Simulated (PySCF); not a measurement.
Species: malondialdehyde, C₃H₄O₂.
Cartesian coordinates in Å at the PBE0-D3(BJ)/def2-SVP level; atoms count from 1:
```
atom  x, y, z in Å
O1    -1.296   -1.298    0.650
C2    -1.240   -0.215    0.136
C3     0.040    0.528   -0.147
C4     1.295   -0.292    0.028
O5     2.260   -0.177   -0.676
H6    -2.173    0.331   -0.163
H7     0.025    0.991   -1.147
H8     0.080    1.370    0.573
H9     1.271   -1.015    0.879
```

The calculation used PySCF 2.14.0, PBE0-D3(BJ)/def2-SVP geometry optimisation, gas phase.

Take the most abundant isotopes and a rigid rotor. The values belong to one conformer with, in the numbering `[O:1]=[CH:2][CH2:3][CH:4]=[O:5]`, O1–C2–C3–C4 11°, C2–C3–C4–O5 144°.

(1) What are A, B and C (MHz)?

(2) What kind of rotor is it?

(3) What does the inertial defect say?

(4) Where do the levels up to J = 2 lie, in MHz?

(5) Which lines would a microwave search look for?

(6) Estimate the classical rotational partition function at 50 K, 200 K and 298.15 K.

## Answers

(1) Ia = 32.09, Ib = 168.87, Ic = 193.12 u·Å²; 505379 MHz·u·Å²/I gives A = 15748, B = 2993, C = 2617 MHz.

(2) A near-prolate asymmetric top. Ray's parameter κ = (2B − A − C)/(A − C) = -0.943; −1 is the prolate and +1 the oblate limit.

(3) Not planar: Δ = Ic − Ia − Ib = -7.84 u·Å². For a rigid frame Δ = −2 Σ m c², so Σ m c² = 3.92 u·Å² lies off the ab plane: 2.31 from hydrogen and 1.61 from heavier atoms. The atom farthest from that plane is 1.08 Å away.

(4) Above 0(0,0):
J = 1: 1(0,1) 5610, 1(1,1) 18365, 1(1,0) 18741
J = 2: 2(0,2) 16821, 2(1,2) 29209, 2(1,1) 30336, 2(2,1) 68603, 2(2,0) 68611
The levels of one J sum to (2J + 1)J(J + 1)(A + B + C)/3.

(5) The dipole components are |μa| = 1.23 D, |μb| = 2.47 D, |μc| = 0.81 D. Intensities carry the squares of the components, which stand as 0.25 : 1.00 : 0.11 (a : b : c). Some lines, for components of 0.1 D or more:

```tsv
type	branch	J(Ka,Kc)	MHz	lower level (cm⁻¹)
a	R	2(1,1) ← 1(1,0)	11595	0.625
c	Q	1(1,1) ← 1(0,1)	12756	0.187
a	R	3(1,3) ← 2(1,2)	16260	0.974
a	R	5(2,4) ← 4(2,3)	28030	3.598
a	R	5(3,3) ← 4(3,2)	28075	5.758
b	R	4(1,4) ← 3(0,3)	33523	1.121
b	Q	4(2,3) ← 4(1,4)	40724	2.240
b	Q	5(3,2) ← 5(2,3)	64509	4.542
b	Q	3(3,1) ← 3(2,2)	64723	2.850
c	R	4(3,1) ← 3(2,1)	87137	2.851
c	R	4(3,2) ← 3(2,2)	87177	2.850
b	Q	5(4,2) ← 5(3,3)	90582	6.694
b	R	5(3,3) ← 4(2,2)	92698	3.602
b	R	5(3,2) ← 4(2,3)	92823	3.598
```

(6) Point group C1, symmetry number σ = 1; q = (√π/σ)·√((kT/h)³/(ABC)), k/h = 20836.6 MHz/K: 5370 at 50 K, 42900 at 200 K, 78100 at 298.15 K.

Whether it is a minimum is left open (no frequencies). No vibrational averaging or centrifugal distortion is included, and the geometry carries the error of its method.

The PBE0-D3(BJ)/def2-SVP geometry optimisation behind this (9 atoms in its input) took 71 s of wall time on one thread (processor not recorded).
